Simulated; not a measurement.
Input file for the program: U-CCSD(T)/cc-pVQZ on CH2 (SMILES [CH2]), 2S+1 = 3.

Input:
```yaml
crystal:
  periodic: [false, false, false]
  atoms:
    - {symbol: C, position_ang: [-0.00036081, 0.10309191, 0.00000000]}
    - {symbol: H, position_ang: [-0.99518589, -0.31276253, 0.00000000]}
    - {symbol: H, position_ang: [0.99735074, -0.30578891, 0.00000000]}
basis:
  gaussian:
    orbitals: cc-pVQZ
magnetization: {spin_polarized: true, initial_magnetization: 2}
correlation: {method: ccsd_t, electrons: outside_noble_gas}
accuracy: high
relax: {f_tol: 0.0005, max_steps: 60}
scf: {omitted_lower_state_checks: [cluster_reference]}
output: {forces: true}
```

Output:

```
WARN dft: RAYON_NUM_THREADS=2 ignored (pool sized by the plan → 2); use --threads N
Functional definition: HF
these checks for a lower state are left out or cut short: cluster_reference
integrals: 0.67 GiB planned
1796 factors; integrals over basis functions are off by at most 1.6e-9 eV
mean field: 0.34 GiB planned
mean field evaluation 1: about -1058.9118 eV, gradient 9.4e0 eV
mean field evaluation 2: about -1058.9119 eV, gradient 9.4e0 eV
mean field evaluation 4: about -1059.5934 eV, gradient 1.1e0 eV
mean field evaluation 8: about -1059.6132 eV, gradient 3.3e-2 eV
mean field -1059.61321066 eV, -38.9400672602 hartree, gradient 3.3e-8 eV, S^2 2.016865; 0 other end points of the search recorded, 0 dependent functions left out
1 core orbitals not correlated
reference -1059.61321066 eV, -38.9400672602 hartree; 4, 2 occupied and 110, 112 virtual orbitals, 1796 factors
densities: 3.48 GiB planned
second order -3.42416364 eV of doubles, -0.00000000 eV of singles
coupled cluster: 2.28 GiB planned
cycle   1  -3.75947347 eV  change   -3.4e-1 eV  update   3.8e-2
cycle   2  -3.88958892 eV  change   -1.3e-1 eV  update   1.5e-2
cycle   3  -3.90045155 eV  change   -1.1e-2 eV  update   5.3e-3
cycle   4  -3.90118171 eV  change   -7.3e-4 eV  update   1.8e-3
cycle   5  -3.90139917 eV  change   -2.2e-4 eV  update   5.7e-4
cycle   6  -3.90145733 eV  change   -5.8e-5 eV  update   1.8e-4
cycle   7  -3.90150861 eV  change   -5.1e-5 eV  update   6.6e-5
cycle   8  -3.90150894 eV  change   -3.3e-7 eV  update   2.1e-5
cycle   9  -3.90150194 eV  change    7.0e-6 eV  update   5.8e-6
cycle  10  -3.90150443 eV  change   -2.5e-6 eV  update   1.7e-6
cycle  11  -3.90150406 eV  change    3.7e-7 eV  update   4.8e-7
cycle  12  -3.90150408 eV  change   -2.1e-8 eV  update   1.5e-7
cycle  13  -3.90150403 eV  change    5.0e-8 eV  update   5.0e-8
cycle  14  -3.90150400 eV  change    2.5e-8 eV  update   2.2e-8
cycle  15  -3.90150401 eV  change   -6.3e-9 eV  update   1.2e-8
cycle  16  -3.90150411 eV  change   -9.6e-8 eV  update   4.9e-8
cycle  17  -3.90150413 eV  change   -2.2e-8 eV  update   1.3e-8
cycle  18  -3.90150413 eV  change   -5.1e-9 eV  update   3.3e-9
cycle  19  -3.90150413 eV  change  -7.5e-10 eV  update   1.0e-9
cycle  20  -3.90150413 eV  change  -2.3e-10 eV  update  2.9e-10
perturbative correction -0.10502352 eV, -0.0038595432 hartree
the calculation of the forces begins
relax step   1: F+E_penalty+E_count = -1063.61973832 eV  Δ(F+E_penalty+E_count) = +0.000e0 eV  max|allowed force component| = 6.934e-2 eV/Å  Δτ_max = 0.0000 Å  (34 SCF iters, accepted)
these checks for a lower state are left out or cut short: starts, cluster_reference, orbital_swaps, neighbouring_geometries, increment
integrals: 0.67 GiB planned
1796 factors; integrals over basis functions are off by at most 1.6e-9 eV
mean field: 0.34 GiB planned
mean field evaluation 16: about -1059.6152 eV, gradient 1.5e-1 eV
mean field -1059.61551185 eV, -38.9401518274 hartree, gradient 2.0e-8 eV, S^2 2.016613; 0 other end points of the search recorded, 0 dependent functions left out
1 core orbitals not correlated
reference -1059.61551185 eV, -38.9401518274 hartree; 4, 2 occupied and 110, 112 virtual orbitals, 1796 factors
densities: 3.48 GiB planned
second order -3.42321711 eV of doubles, -0.00000000 eV of singles
coupled cluster: 2.28 GiB planned
cycle   1  -3.75831532 eV  change   -3.4e-1 eV  update   3.8e-2
cycle   2  -3.88808248 eV  change   -1.3e-1 eV  update   1.5e-2
cycle   3  -3.89886857 eV  change   -1.1e-2 eV  update   5.3e-3
cycle   4  -3.89958704 eV  change   -7.2e-4 eV  update   1.8e-3
cycle   5  -3.89980012 eV  change   -2.1e-4 eV  update   5.6e-4
cycle   6  -3.89985730 eV  change   -5.7e-5 eV  update   1.8e-4
cycle   7  -3.89990799 eV  change   -5.1e-5 eV  update   6.5e-5
cycle   8  -3.89990841 eV  change   -4.1e-7 eV  update   2.1e-5
cycle   9  -3.89990159 eV  change    6.8e-6 eV  update   5.7e-6
cycle  10  -3.89990406 eV  change   -2.5e-6 eV  update   1.7e-6
cycle  11  -3.89990370 eV  change    3.6e-7 eV  update   4.8e-7
cycle  12  -3.89990369 eV  change    8.5e-9 eV  update   1.5e-7
cycle  13  -3.89990358 eV  change    1.1e-7 eV  update   5.0e-8
cycle  14  -3.89990356 eV  change    1.7e-8 eV  update   2.2e-8
cycle  15  -3.89990358 eV  change   -1.7e-8 eV  update   1.3e-8
cycle  16  -3.89990351 eV  change    7.0e-8 eV  update   5.3e-8
cycle  17  -3.89990350 eV  change    6.5e-9 eV  update   1.5e-8
cycle  18  -3.89990350 eV  change    3.3e-9 eV  update   4.2e-9
cycle  19  -3.89990350 eV  change    1.3e-9 eV  update   1.3e-9
cycle  20  -3.89990350 eV  change   7.1e-10 eV  update  4.4e-10
cycle  21  -3.89990350 eV  change   2.8e-10 eV  update  1.5e-10
perturbative correction -0.10485347 eV, -0.0038532938 hartree
the calculation of the forces begins
relax step   2: F+E_penalty+E_count = -1063.62026881 eV  Δ(F+E_penalty+E_count) = -5.305e-4 eV  max|allowed force component| = 4.460e-2 eV/Å  Δτ_max = 0.0037 Å  (33 SCF iters, accepted)
these checks for a lower state are left out or cut short: starts, cluster_reference, orbital_swaps, neighbouring_geometries, increment
integrals: 0.67 GiB planned
1796 factors; integrals over basis functions are off by at most 1.6e-9 eV
mean field: 0.34 GiB planned
mean field evaluation 32: about -1059.6169 eV, gradient 1.9e-8 eV
mean field -1059.61692544 eV, -38.9402037759 hartree, gradient 1.9e-8 eV, S^2 2.016366; 0 other end points of the search recorded, 0 dependent functions left out
1 core orbitals not correlated
reference -1059.61692544 eV, -38.9402037759 hartree; 4, 2 occupied and 110, 112 virtual orbitals, 1796 factors
densities: 3.48 GiB planned
second order -3.42244729 eV of doubles, -0.00000000 eV of singles
coupled cluster: 2.28 GiB planned
cycle   1  -3.75738996 eV  change   -3.3e-1 eV  update   3.8e-2
cycle   2  -3.88698377 eV  change   -1.3e-1 eV  update   1.5e-2
cycle   3  -3.89772491 eV  change   -1.1e-2 eV  update   5.3e-3
cycle   4  -3.89843640 eV  change   -7.1e-4 eV  update   1.8e-3
cycle   5  -3.89864664 eV  change   -2.1e-4 eV  update   5.6e-4
cycle   6  -3.89870300 eV  change   -5.6e-5 eV  update   1.8e-4
cycle   7  -3.89875315 eV  change   -5.0e-5 eV  update   6.4e-5
cycle   8  -3.89875378 eV  change   -6.3e-7 eV  update   2.0e-5
cycle   9  -3.89874694 eV  change    6.8e-6 eV  update   5.7e-6
cycle  10  -3.89874947 eV  change   -2.5e-6 eV  update   1.7e-6
cycle  11  -3.89874907 eV  change    4.0e-7 eV  update   4.9e-7
cycle  12  -3.89874913 eV  change   -6.2e-8 eV  update   1.5e-7
cycle  13  -3.89874903 eV  change    1.0e-7 eV  update   5.1e-8
cycle  14  -3.89874903 eV  change    2.5e-9 eV  update   2.2e-8
cycle  15  -3.89874903 eV  change   -2.0e-9 eV  update   1.3e-8
cycle  16  -3.89874898 eV  change    5.2e-8 eV  update   5.3e-8
cycle  17  -3.89874897 eV  change    8.5e-9 eV  update   1.4e-8
cycle  18  -3.89874897 eV  change    3.5e-9 eV  update   3.7e-9
cycle  19  -3.89874897 eV  change   8.6e-10 eV  update   1.2e-9
cycle  20  -3.89874896 eV  change   3.4e-10 eV  update  4.0e-10
perturbative correction -0.10478596 eV, -0.0038508130 hartree
the calculation of the forces begins
relax step   3: F+E_penalty+E_count = -1063.62046037 eV  Δ(F+E_penalty+E_count) = -1.916e-4 eV  max|allowed force component| = 2.435e-4 eV/Å  Δτ_max = 0.0043 Å  (33 SCF iters, accepted)
these checks for a lower state are left out or cut short: cluster_reference
integrals: 0.67 GiB planned
1796 factors; integrals over basis functions are off by at most 1.6e-9 eV
mean field: 0.34 GiB planned
mean field -1059.61692544 eV, -38.9402037759 hartree, gradient 1.9e-8 eV, S^2 2.016366; 1 other end points of the search recorded, 0 dependent functions left out
1 core orbitals not correlated
reference -1059.61692544 eV, -38.9402037759 hartree; 4, 2 occupied and 110, 112 virtual orbitals, 1796 factors
densities: 3.48 GiB planned
second order -3.42244729 eV of doubles, -0.00000000 eV of singles
coupled cluster: 2.28 GiB planned
cycle   1  -3.75738996 eV  change   -3.3e-1 eV  update   3.8e-2
cycle   2  -3.88698377 eV  change   -1.3e-1 eV  update   1.5e-2
cycle   3  -3.89772491 eV  change   -1.1e-2 eV  update   5.3e-3
cycle   4  -3.89843640 eV  change   -7.1e-4 eV  update   1.8e-3
cycle   5  -3.89864664 eV  change   -2.1e-4 eV  update   5.6e-4
cycle   6  -3.89870300 eV  change   -5.6e-5 eV  update   1.8e-4
cycle   7  -3.89875315 eV  change   -5.0e-5 eV  update   6.4e-5
cycle   8  -3.89875378 eV  change   -6.3e-7 eV  update   2.0e-5
cycle   9  -3.89874694 eV  change    6.8e-6 eV  update   5.7e-6
cycle  10  -3.89874947 eV  change   -2.5e-6 eV  update   1.7e-6
cycle  11  -3.89874907 eV  change    3.9e-7 eV  update   4.9e-7
cycle  12  -3.89874913 eV  change   -5.5e-8 eV  update   1.5e-7
cycle  13  -3.89874904 eV  change    8.9e-8 eV  update   5.1e-8
cycle  14  -3.89874902 eV  change    1.9e-8 eV  update   2.2e-8
cycle  15  -3.89874903 eV  change   -1.3e-8 eV  update   1.2e-8
cycle  16  -3.89874898 eV  change    5.5e-8 eV  update   5.3e-8
cycle  17  -3.89874897 eV  change    8.6e-9 eV  update   1.4e-8
cycle  18  -3.89874897 eV  change    4.1e-9 eV  update   3.8e-9
cycle  19  -3.89874897 eV  change   9.5e-10 eV  update   1.3e-9
cycle  20  -3.89874896 eV  change   3.2e-10 eV  update  4.1e-10
perturbative correction -0.10478596 eV, -0.0038508130 hartree
the calculation of the forces begins
Total energy: -1063.62046037 eV, -39.0873309707 hartree
Atom 0 at    -0.000388     0.110777    -0.000000 Å, force     0.000000    -0.000077    -0.000000 eV/Å
Atom 1 at    -0.989182    -0.316584    -0.000000 Å, force    -0.000243     0.000038     0.000000 eV/Å
Atom 2 at     0.991374    -0.309652     0.000000 Å, force     0.000243     0.000039     0.000000 eV/Å
Dipole moment:     0.000440    -0.125697    -0.000000 e Å
Checks for a lower state left out: cluster_reference
```

The calculation finished and met its thresholds.

Cost: around 17 core-minutes (rough).
